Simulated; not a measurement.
Input (RI-MP2/def2-QZVPPD):
A basis named .json is the Basis Set Exchange file of that set.

Input:
```yaml
crystal:
  periodic: [false, false, false]
  atoms:
    - {symbol: H, position_ang: [-0.00000000, -0.00000000, -1.53619030]}
    - {symbol: C, position_ang: [-0.00000000, -0.00000000, -0.47198407]}
    - {symbol: C, position_ang: [0.00000000, 0.00000000, 0.72801579]}
basis:
  gaussian:
    orbitals: def2-QZVPPD.json
    fitting: {mean_field: def2-universal-jkfit, correlation: def2-QZVPPD-RIFIT.json}
magnetization: {spin_polarized: true, initial_magnetization: 1}
correlation: {method: mp2, electrons: outside_noble_gas}
```

Output:

```
Functional definition: HF
integrals: 0.06 GiB planned
168 factors; integrals over basis functions are off by at most 1.3e0 eV
379 factors; integrals over basis functions are off by at most 4.7e-1 eV
mean field: 0.25 GiB planned
mean field evaluation 1: about -2070.7872 eV, gradient 1.7e1 eV
mean field evaluation 2: about -2072.2893 eV, gradient 7.5e0 eV
mean field evaluation 4: about -2072.7679 eV, gradient 1.8e0 eV
mean field evaluation 8: about -2073.0474 eV, gradient 2.1e-1 eV
mean field evaluation 16: about -2072.5681 eV, gradient 1.9e-6 eV
mean field evaluation 32: about -2072.5681 eV, gradient 2.5e-5 eV
mean field -2073.04796263 eV, -76.1831074644 hartree, gradient 7.0e-7 eV, S^2 1.107186; 5 other end points of the search recorded, 0 dependent functions left out
2 core orbitals not correlated
reference -2073.04796263 eV, -76.1831074644 hartree; 5, 4 occupied and 152, 153 virtual orbitals, 379 factors
second order -7.02660013 eV of doubles, -0.00000000 eV of singles
Total energy: -2080.07456276 eV, -76.4413302563 hartree
```

It need not be the lowest isomer of its formula.

The determinant is spin-contaminated: <S^2> is 1.11 against 0.75 for a pure state.
